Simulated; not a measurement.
## Which method gave which barrier?

Saddle point of C2H7NO, closed shell (C₂H₄O (CC=O) + NH₃ → C₂H₄O (C=CO) + NH₃; bonds formed: H1–N7, O5–H6; bonds broken: H1–C2, H6–N7), PBE0-D4/def2-TZVP structure:

H1  (-0.245, -0.264, -0.715)
C2  (0.801, -0.976, 0.272)
C3  (1.019, 0.270, 0.870)
H4  (2.054, 0.662, 0.833)
O5  (0.129, 1.036, 1.313)
H6  (-1.025, 0.876, 0.132)
N7  (-1.187, 0.445, -0.825)
H8  (-0.034, -1.575, 0.634)
H9  (1.664, -1.538, -0.066)
H10  (-1.122, 1.135, -1.562)
H11  (-2.053, -0.072, -0.886)
(Å)

Program: an electronic-structure code. Basis: def2-TZVPP, with def2-QZVPP for the basis limit. Cores are frozen in the correlated methods. B3LYP uses VWN-RPA correlation. Extrapolation: Hartree–Fock as exp(−7.88 √X), correlation as X^−2.97. Four methods, as single points on the PBE0-D4 structures, gave these electronic barriers from the start structure: 1.218, 1.348, 1.577, 2.187 eV.

(1) The methods were, in alphabetical order, B3LYP-D4, BHLYP-D4, BLYP-D4, HF. Which gave which? (A judgement: the text doesn't fix the answer.)

No T1 diagnostic of these runs exceeds 0.016.

Answers

(1) The calculation gives: BLYP-D4 1.218; B3LYP-D4 1.348; BHLYP-D4 1.577; HF 2.187 eV. For comparison, CCSD(T) at an estimated basis limit (MP2 extrapolated from triple and quadruple zeta, plus CCSD(T) − MP2 in triple zeta) gives 1.502 eV.

For scale, one of the runs: CCSD(T)/def2-TZVPP, 222 basis functions, launched by `dft run in.yaml --threads 4 --pin off --events-out ev --progress --plain --max-ram 9574MiB`. Hardware: 4 CPU threads of an Arm Neoverse V2, shared host. Wall time 70 s; peak host memory 3.7 GiB.
